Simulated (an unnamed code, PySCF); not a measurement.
Dimer: C2H4 (SMILES C=C) (first 6 atoms) with C2H4 (SMILES C=C); geometry from B3LYP-D3(BJ)/def2-TZVP, rigid monomers moved along the line of their centres of mass till H5···H12 is 2.41 Å.
(charge 0, multiplicity 1):
```xyz
12

C      0.723     0.105     0.543
C     -0.561    -0.218     0.499
H      1.312     0.218    -0.359
H      1.238     0.271     1.482
H     -1.154    -0.332     1.399
H     -1.074    -0.383    -0.441
C     -0.230     0.690     3.994
C      0.092    -0.594     4.046
H     -0.330     1.216     3.052
H     -0.408     1.269     4.892
H      0.191    -1.117     4.989
H      0.271    -1.175     3.149
```

Interaction energies are E(AB) − E(A) − E(B) at the monomers' geometry in the complex; basis-set methods are counterpoise corrected.

Correlated levels freeze the cores.

Programs: unnamed code; PySCF for the dispersion terms. Each number belongs to the level named beside it.

PBE/def2-TZVPPD gives 0.29 kcal/mol for the interaction energy.

Q: Predict the shift from PBE, with its sign, for: PBE-D3(BJ)/def2-TZVPPD, r2SCAN/def2-TZVPPD, B3LYP/def2-TZVPPD, wB97M-V/def2-TZVPPD, MP2/aug-cc-pVDZ, CCSD(T)/aug-cc-pVDZ.

A: PBE-D3(BJ)/def2-TZVPPD -1.56; r2SCAN/def2-TZVPPD -0.82; B3LYP/def2-TZVPPD 0.97; wB97M-V/def2-TZVPPD -1.37; MP2/aug-cc-pVDZ -1.05; CCSD(T)/aug-cc-pVDZ -0.89 kcal/mol. 1 of 6 lie above PBE; the widest gap is to PBE-D3(BJ)/def2-TZVPPD.
